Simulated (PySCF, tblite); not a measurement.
# ICl: electronic excitations, changes of charge

Wanted: electronic excitations, changes of charge for ICl (`ClI`).

Computed with tblite 0.8.0 and PySCF 2.14.0 and routines of our own; the level stands in each step. Atoms count from 0.

5 further runs of the same task are left out: 5 for a known fault of the program.

## 1. The starting structure

2 atoms, charge 0, multiplicity 1; geometry from: start built from the parent or by distance geometry.

## 2. Relaxing the molecule with GFN2-xTB

What the job is given:

```
{"job": {"kind": "relax", "xc": "GFN2-xTB", "basis": "xTB"}, "charge": 0, "multiplicity": 1}
Cl     1.220400    -0.006100    -0.005300
I     -1.214800     0.008700    -0.023000
```

Command:

```sh
OMP_NUM_THREADS=1 python redox_run.py task.json out
```

The driver reads the jobs from task.json and runs them one after another.

The program printed:

```text
step      E/eV     max force
  0    -227.58146    1.359
  1    -227.62788    1.024
  2    -227.67107    0.416
  3    -227.67670    0.076
  4    -227.67691    0.005
```

The steps of the relaxation:

```tsv
step	energy from step 0 (eV)	largest force (eV/Å)
0	0.0000	1.3591
1	-0.0464	1.0240
2	-0.0896	0.4160
3	-0.0952	0.0760
4	-0.0954	0.0050
```

The bond:

```tsv
bond	before (Å)	after (Å)	change (Å)
Cl0–I1	2.435	2.307	-0.129
```

The end geometry stands in the next job.

## 3. Infrared spectrum with GFN2-xTB

What the job is given:

```
{"job": {"kind": "ir", "xc": "GFN2-xTB", "basis": "xTB"}, "charge": 0, "multiplicity": 1}
Cl     1.156057    -0.005728    -0.005750
I     -1.150544     0.008264    -0.022547
```

The program printed:

```text
mode    cm-1     km/mol
  1     367.5     31.14
ZPE 2.198  H(298)-E 11.773  G(298)-E -62.011 kJ/mol  S 247.47 J/(mol K)
```

Hardware: 1 thread of Intel Xeon Platinum 8259CL at 2.50GHz, shared host.

Which atoms move in the most intense modes:

```tsv
cm⁻¹	km/mol	atoms
368	31.1	Cl0 78 %, I1 22 %
```

## 4. Geometry optimisation at PBE0-D3(BJ)/ma-def2-SVP

What the job is given:

```
{"job": {"xc": "PBE0", "basis": "ma-def2-SVP", "d3": "d3bj", "grid": 1, "kind": "geom"}, "charge": 0, "multiplicity": 1}
Cl     1.156057    -0.005728    -0.005750
I     -1.150544     0.008264    -0.022547
```

The program printed:

```text
step   0  E = -757.61158457  max force = 0.017064
step   1  E = -757.61235251  max force = 0.003452
step   2  E = -757.61239324  max force = 0.000385
step   3  E = -757.61239384  max force = 0.000010
optimisation converged
```

Wall time 9.7 s (1 thread of Intel Xeon Platinum 8259CL at 2.50GHz, shared host).

Relaxation path:

```tsv
step	energy from step 0 (eV)	largest force component (eV/Å)
0	0.0000	0.8775
1	-0.0209	0.1775
2	-0.0220	0.0198
3	-0.0220	0.0005
```

The bond:

```tsv
bond	before (Å)	after (Å)	change (Å)
Cl0–I1	2.307	2.359	+0.052
```

The end geometry stands in the next job.

```tsv
at the end point	value
point group (found at 0.08 Å tolerance)	Cinfv
rotational constants (GHz, main isotopes)	3.313, 3.313
dipole moment (D)	1.51
```

## 5. Harmonic vibrations (ICl): PBE0-D3(BJ)/ma-def2-SVP

What the job is given:

```
{"job": {"xc": "PBE0", "basis": "ma-def2-SVP", "d3": "d3bj", "grid": 2, "kind": "hessian"}, "charge": 0, "multiplicity": 1}
Cl     1.182195    -0.006192    -0.005242
I     -1.176643     0.008683    -0.023078
```

The program printed:

```text
coarse grid: 14344 points
cycle   1  E = -755.6480116009  dE = -2.933e+01  |g| = 3.074e+00  |ddm| = 8.511e+00
cycle   2  E = -752.4826840845  dE =  3.165e+00  |g| = 3.431e+00  |ddm| = 8.991e+00
cycle   3  E = -757.1044306183  dE = -4.622e+00  |g| = 1.072e+00  |ddm| = 6.508e+00
cycle   4  E = -757.4965576132  dE = -3.921e-01  |g| = 5.900e-01  |ddm| = 2.205e+00
cycle   5  E = -757.6038158885  dE = -1.073e-01  |g| = 1.639e-01  |ddm| = 7.560e-01
cycle   6  E = -757.6108537927  dE = -7.038e-03  |g| = 6.294e-02  |ddm| = 2.311e-01
cycle   7  E = -757.6123592442  dE = -1.505e-03  |g| = 1.139e-02  |ddm| = 9.858e-02
cycle   8  E = -757.6123931791  dE = -3.393e-05  |g| = 1.416e-03  |ddm| = 1.537e-02
cycle   9  E = -757.6123937724  dE = -5.933e-07  |g| = 3.965e-04  |ddm| = 2.184e-03
final grid: 25792 points
cycle  10  E = -757.6123648994  dE =  1.144e-08  |g| = 4.385e-04  |ddm| = 1.166e-03
cycle  11  E = -757.6123648272  dE =  7.224e-08  |g| = 6.410e-04  |ddm| = 1.460e-03
cycle  12  E = -757.6123649739  dE = -1.467e-07  |g| = 4.649e-05  |ddm| = 8.610e-04
cycle  13  E = -757.6123649745  dE = -6.042e-10  |g| = 5.701e-06  |ddm| = 6.538e-05
cycle  14  E = -757.6123649745  dE = -1.103e-11  |g| = 2.863e-07  |ddm| = 6.903e-06
converged SCF energy = -757.6123649745

mode    cm-1
  1     385.4
ZPE 2.305  H(298)-E 11.832  G(298)-E -61.973 kJ/mol  S 247.54 J/(mol K)
```

It took 19 s on 1 thread of Intel Xeon Platinum 8259CL at 2.50GHz, shared host.

Zero-point energy 2.31 kJ/mol (xTB gave 2.20).

## 6. Single point (ICl): wB97X-D3(BJ)/ma-def2-TZVP

Geometry: PBE0-D3(BJ)/ma-def2-SVP.

What the job is given:

```
{"job": {"kind": "sp", "xc": "wB97X", "basis": "ma-def2-TZVP", "d3": "d3bj", "grid": 2}, "charge": 0, "multiplicity": 1}
Cl     1.182195    -0.006192    -0.005242
I     -1.176643     0.008683    -0.023078
```

The program printed:

```text
coarse grid: 14344 points
cycle   1  E = -756.3441411807  dE = -4.067e+01  |g| = 3.162e+00  |ddm| = 1.888e+01
cycle   2  E = -756.6765509801  dE = -3.324e-01  |g| = 2.889e+00  |ddm| = 7.040e+00
cycle   3  E = -757.9908367203  dE = -1.314e+00  |g| = 2.683e-01  |ddm| = 2.734e+00
cycle   4  E = -758.0017070345  dE = -1.087e-02  |g| = 1.886e-01  |ddm| = 3.506e-01
cycle   5  E = -758.0079873227  dE = -6.280e-03  |g| = 2.714e-02  |ddm| = 1.423e-01
cycle   6  E = -758.0082303195  dE = -2.430e-04  |g| = 9.199e-03  |ddm| = 3.069e-02
cycle   7  E = -758.0082853715  dE = -5.505e-05  |g| = 1.985e-03  |ddm| = 2.094e-02
cycle   8  E = -758.0082879611  dE = -2.590e-06  |g| = 7.242e-04  |ddm| = 3.768e-03
final grid: 25792 points
cycle   9  E = -758.0082766460  dE = -3.261e-07  |g| = 3.488e-04  |ddm| = 1.435e-03
cycle  10  E = -758.0082767056  dE = -5.959e-08  |g| = 2.220e-04  |ddm| = 6.334e-04
cycle  11  E = -758.0082767196  dE = -1.397e-08  |g| = 6.934e-05  |ddm| = 2.615e-04
cycle  12  E = -758.0082767242  dE = -4.611e-09  |g| = 3.247e-05  |ddm| = 1.989e-04
converged SCF energy = -758.0082767242
```

Wall time 4.7 s (1 thread of Intel Xeon Platinum 8259CL at 2.50GHz, shared host).

Orbitals, density, ELF and potential are computed afterwards from the orbital file.

Frontier orbitals at wB97X/ma-def2-TZVP, with the share of their density that lies nearest to each atom:

```tsv
orbital	energy (eV)	lies on
HOMO	-10.29	I1 75 %; Cl0 25 %
LUMO	-1.68	I1 62 %; Cl0 38 %
```

ELF in a plane through or near 2 of the atoms.

Ten even steps from ' ' (0.00) to '@' (0.90):
```
                                                        
            ..--====--..                                
        ..::==**####**==..        ..::::..              
        --==##%%@@@@%%**--      ..==++++==::..          
      ..--++##@@@@@@@@##--..    --++####++--..          
      ..==**%%@@@@@@@@%%++::..::++%%@@%%%%++--..        
      ..==**%%%%##******++--::++%%@@@@@@@@##==::        
      ..==++##++--==----====++##%%%%%%@@@@##==--        
      ..--====--**####==::++**%%**--====%%##++--..      
      ..--==--==%%::++**::++##%%--**%%--####++--..      
      ..--==--==%%::==**::++##%%--**@@--**##++--..      
      ..--====--**####==::++**%%**--====%%##++--..      
      ..==++##++--------====++##%%%%%%@@@@##==--        
      ..==**%%%%##******++--::++%%@@@@@@@@##==::        
      ..==**%%@@@@@@@@%%++::..::++%%@@%%%%++--..        
      ..--++##@@@@@@@@##--..    --++####++--..          
        --==##%%@@@@%%**--      ..==++++==::..          
        ..::==**####**==..        ..::::..              
            ..--====--..                                
                  ..                                    
```
The map spans 7.6 Å across and 5.2 Å up, centred on the molecule. Atoms in the plane (x, y in Å): Cl0 (1.2, 0.0), I1 (-1.2, 0.0).

On the surface of density 0.002 e/bohr³ the electrostatic potential runs from -0.37 V near Cl0 to 2.28 V near I1.

## 7. Single point (ICl+ (doublet)): wB97X-D3(BJ)/ma-def2-TZVP

Geometry: PBE0-D3(BJ)/ma-def2-SVP, that of another charge or spin state.

What the job is given:

```
{"job": {"kind": "sp", "xc": "wB97X", "basis": "ma-def2-TZVP", "d3": "d3bj", "grid": 2}, "charge": 1, "multiplicity": 2}
Cl     1.182195    -0.006192    -0.005242
I     -1.176643     0.008683    -0.023078
```

The program printed:

```text
final grid: 25792 points
cycle   1  E = -757.6178179969  dE = -2.154e-02  |g| = 1.127e-01  |ddm| = 4.887e-01
cycle   2  E = -757.6196250396  dE = -1.807e-03  |g| = 8.750e-02  |ddm| = 2.275e-01
cycle   3  E = -757.6223525298  dE = -2.727e-03  |g| = 1.395e-02  |ddm| = 9.186e-02
cycle   4  E = -757.6224679474  dE = -1.154e-04  |g| = 5.427e-03  |ddm| = 1.615e-02
cycle   5  E = -757.6225194190  dE = -5.147e-05  |g| = 2.961e-03  |ddm| = 1.059e-02
cycle   6  E = -757.6225465031  dE = -2.708e-05  |g| = 1.952e-03  |ddm| = 7.374e-03
cycle   7  E = -757.6225778205  dE = -3.132e-05  |g| = 1.038e-03  |ddm| = 1.333e-02
cycle   8  E = -757.6225858252  dE = -8.005e-06  |g| = 1.745e-04  |ddm| = 1.005e-02
cycle   9  E = -757.6225858930  dE = -6.777e-08  |g| = 7.174e-05  |ddm| = 5.277e-04
cycle  10  E = -757.6225859069  dE = -1.384e-08  |g| = 3.095e-05  |ddm| = 2.544e-04
cycle  11  E = -757.6225859109  dE = -4.022e-09  |g| = 1.919e-05  |ddm| = 1.161e-04
converged SCF energy = -757.6225859109
```

Run time: 4.4 s. Hardware: 1 thread of Intel Xeon Platinum 8259CL at 2.50GHz, shared host.

## 8. Geometry optimisation with GFN2-xTB

This step treats ICl+ (doublet), labelled `Cl[I+]` (the label fixes atoms and charge, not where charge and spin sit).

What the job is given:

```
{"job": {"kind": "relax", "xc": "GFN2-xTB", "basis": "xTB"}, "charge": 1, "multiplicity": 2}
Cl     1.198400    -0.012300    -0.010500
I     -1.187400     0.017300    -0.046100
```

The program printed:

```text
step      E/eV     max force
  0    -212.06025    1.738
  1    -212.13627    1.304
  2    -212.19110    0.818
  3    -212.20811    0.181
  4    -212.20916    0.020
  5    -212.20917    0.001
```

Hardware: 1 thread of Intel Xeon Platinum 8259CL at 2.50GHz, shared host.

Step by step:

```tsv
step	energy from step 0 (eV)	largest force (eV/Å)
0	0.0000	1.7383
1	-0.0760	1.3042
2	-0.1309	0.8181
3	-0.1479	0.1810
4	-0.1489	0.0200
5	-0.1489	0.0010
```

The bond:

```tsv
bond	before (Å)	after (Å)	change (Å)
Cl0–I1	2.386	2.233	-0.153
```

The next job starts from the end point, and lists it.

## 9. Infrared spectrum with GFN2-xTB

What the job is given:

```
{"job": {"kind": "ir", "xc": "GFN2-xTB", "basis": "xTB"}, "charge": 1, "multiplicity": 2}
Cl     1.121887    -0.011358    -0.011665
I     -1.110821     0.016386    -0.044952
```

The program printed:

```text
mode    cm-1     km/mol
  1     397.6     13.77
ZPE 2.378  H(298)-E 11.873  G(298)-E -63.320 kJ/mol  S 252.20 J/(mol K)
```

The strongest bands and the atoms that carry them (share of the mass-weighted mode):

```tsv
cm⁻¹	km/mol	atoms
398	13.8	Cl0 78 %, I1 22 %
```

## 10. Geometry optimisation at PBE0-D3(BJ)/ma-def2-SVP

This step treats ICl+ (doublet), labelled `Cl[I+]` (the label fixes atoms and charge, not where charge and spin sit).

What the job is given:

```
{"job": {"xc": "PBE0", "basis": "ma-def2-SVP", "d3": "d3bj", "grid": 1, "kind": "geom"}, "charge": 1, "multiplicity": 2}
Cl     1.121887    -0.011358    -0.011665
I     -1.110821     0.016386    -0.044952
```

The program printed:

```text
step   0  E = -757.23178346  max force = 0.016260
step   1  E = -757.23231515  max force = 0.004631
step   2  E = -757.23237165  max force = 0.000411
step   3  E = -757.23237216  max force = 0.000011
optimisation converged
```

Wall time 13 s (1 thread of Intel Xeon Platinum 8259CL at 2.50GHz, shared host).

Relaxation path:

```tsv
step	energy from step 0 (eV)	largest force component (eV/Å)
0	0.0000	0.8361
1	-0.0145	0.2381
2	-0.0160	0.0211
3	-0.0160	0.0006
```

The bond:

```tsv
bond	before (Å)	after (Å)	change (Å)
Cl0–I1	2.233	2.273	+0.040
```

The next job starts from the end point, and lists it.

```tsv
at the end point	value
point group (found at 0.08 Å tolerance)	Cinfv
rotational constants (GHz, main isotopes)	3.569, 3.569
⟨S²⟩	0.752
```

## 11. Harmonic vibrations (ICl+ (doublet), Cl[I+]): PBE0-D3(BJ)/ma-def2-SVP

What the job is given:

```
{"job": {"xc": "PBE0", "basis": "ma-def2-SVP", "d3": "d3bj", "grid": 2, "kind": "hessian"}, "charge": 1, "multiplicity": 2}
Cl     1.141755    -0.011399    -0.011378
I     -1.130650     0.016447    -0.045238
```

The program printed:

```text
coarse grid: 14344 points
cycle   1  E = -754.9777503026  dE = -2.860e+01  |g| = 2.233e+00  |ddm| = 6.055e+00
cycle   2  E = -751.0551471283  dE =  3.923e+00  |g| = 2.677e+00  |ddm| = 1.045e+01
cycle   3  E = -756.6149400835  dE = -5.560e+00  |g| = 8.011e-01  |ddm| = 9.438e+00
cycle   4  E = -756.9101207670  dE = -2.952e-01  |g| = 6.686e-01  |ddm| = 1.871e+00
cycle   5  E = -757.1939503491  dE = -2.838e-01  |g| = 2.206e-01  |ddm| = 6.634e-01
cycle   6  E = -757.2287654283  dE = -3.482e-02  |g| = 7.105e-02  |ddm| = 2.739e-01
cycle   7  E = -757.2323171047  dE = -3.552e-03  |g| = 9.700e-03  |ddm| = 9.543e-02
cycle   8  E = -757.2323695694  dE = -5.246e-05  |g| = 1.530e-03  |ddm| = 1.379e-02
cycle   9  E = -757.2323718336  dE = -2.264e-06  |g| = 3.505e-04  |ddm| = 2.792e-03
final grid: 25792 points
cycle  10  E = -757.2323424467  dE = -1.912e-07  |g| = 3.313e-04  |ddm| = 1.160e-03
cycle  11  E = -757.2323423283  dE =  1.184e-07  |g| = 5.961e-04  |ddm| = 1.238e-03
cycle  12  E = -757.2323425678  dE = -2.395e-07  |g| = 7.124e-05  |ddm| = 7.988e-04
cycle  13  E = -757.2323425798  dE = -1.203e-08  |g| = 4.415e-05  |ddm| = 2.579e-04
cycle  14  E = -757.2323425839  dE = -4.101e-09  |g| = 8.373e-06  |ddm| = 1.956e-04
cycle  15  E = -757.2323425840  dE = -8.163e-11  |g| = 2.017e-06  |ddm| = 2.043e-05
converged SCF energy = -757.2323425840

mode    cm-1
  1     437.1
ZPE 2.615  H(298)-E 12.013  G(298)-E -63.097 kJ/mol  S 251.92 J/(mol K)
```

It took 28 s on 1 thread of Intel Xeon Platinum 8259CL at 2.50GHz, shared host; peak memory 0.53 GiB.

Zero-point energy 2.62 kJ/mol (xTB gave 2.38).

## 12. Single point (ICl): wB97X-D3(BJ)/ma-def2-TZVP

Geometry: PBE0-D3(BJ)/ma-def2-SVP, that of another charge or spin state.

What the job is given:

```
{"job": {"kind": "sp", "xc": "wB97X", "basis": "ma-def2-TZVP", "d3": "d3bj", "grid": 2}, "charge": 0, "multiplicity": 1}
Cl     1.141755    -0.011399    -0.011378
I     -1.130650     0.016447    -0.045238
```

The program printed:

```text
coarse grid: 14344 points
cycle   1  E = -756.3808089796  dE = -4.063e+01  |g| = 3.161e+00  |ddm| = 1.891e+01
cycle   2  E = -756.7872057934  dE = -4.064e-01  |g| = 2.823e+00  |ddm| = 6.997e+00
cycle   3  E = -757.9956985065  dE = -1.208e+00  |g| = 2.360e-01  |ddm| = 2.661e+00
cycle   4  E = -758.0041241710  dE = -8.426e-03  |g| = 1.649e-01  |ddm| = 3.066e-01
cycle   5  E = -758.0087406070  dE = -4.616e-03  |g| = 2.402e-02  |ddm| = 1.247e-01
cycle   6  E = -758.0089252082  dE = -1.846e-04  |g| = 8.228e-03  |ddm| = 2.738e-02
cycle   7  E = -758.0089678154  dE = -4.261e-05  |g| = 1.637e-03  |ddm| = 1.877e-02
cycle   8  E = -758.0089696175  dE = -1.802e-06  |g| = 6.028e-04  |ddm| = 3.209e-03
final grid: 25792 points
cycle   9  E = -758.0089567241  dE = -2.176e-07  |g| = 2.890e-04  |ddm| = 1.198e-03
cycle  10  E = -758.0089567625  dE = -3.836e-08  |g| = 1.735e-04  |ddm| = 5.070e-04
cycle  11  E = -758.0089567712  dE = -8.719e-09  |g| = 5.467e-05  |ddm| = 2.128e-04
converged SCF energy = -758.0089567712
```

Run time: 2.9 s. Hardware: 1 thread of Intel Xeon Platinum 8259CL at 2.50GHz, shared host.

(Continued in part 2 of 3.)
